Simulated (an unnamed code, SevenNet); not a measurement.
## Chalcopyrite CuInS2: equilibrium volume per atom by level of theory

No measured value is used here.

```csv
level (code),value (Å³/atom)
SevenNet-0 (SevenNet),[?]
LDA (unnamed code),20.11
PBE (unnamed code),[?]
PBE-D4 (unnamed code),21.00
PBEsol-D3(BJ) (unnamed code),20.14
r²SCAN (unnamed code),21.21
r²SCAN-D4 (unnamed code),20.96
```

Question: Fill in the missing entries.

Answer: 
- SevenNet-0 (SevenNet), value (Å³/atom): 21.68
- PBE (unnamed code), value (Å³/atom): 21.84

Cutoffs differ between the levels. The unnamed code's density-functional and Hartree–Fock values are scalar-relativistic unless marked +SOC, with PAW data made under PBE.

Machine-learned potentials (SevenNet-0) are trained on DFT data, which may include these solids.
